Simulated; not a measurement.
Related cells compared by their volume per atom.

Cell A: BN (zinc blende, F-43m), 2 atoms in the cell, k-point mesh 16×16×16 on the run's own vectors.
```
CELL_PARAMETERS angstrom
      0.00000     1.81206     1.81206
      1.81206     0.00000     1.81206
      1.81206     1.81206     0.00000
ATOMIC_POSITIONS crystal
  B  0.00000 0.00000 0.00000
  N  0.25000 0.25000 0.25000
```

Cell B: BN (rock salt, Fm-3m), 2 atoms in the cell; this is a structure built by hand that this text hasn't matched to a measured one, k-point mesh 18×18×18 on the run's own vectors.
```
BN
1.0
    0.00000     1.75149     1.75149
    1.75149     0.00000     1.75149
    1.75149     1.75149     0.00000
B N
1 1
Direct
  0.00000   0.00000   0.00000
  0.50000   0.50000   0.50000
```

Plane-wave PAW calculations with the program, its PAW set soft_1. Each column's cells are at rest at that level. No structure search was made; lower ones may exist. The meshes named are those of the closing points.

Values (Å³):

```csv
cell,PBE,r2SCAN (own geometry)
A,5.95,5.87
B,5.37,5.32
```

With PBE the value of A exceeds that of B by 0.58 Å³. With r2SCAN (own geometry) the value of A exceeds that of B by 0.55 Å³.
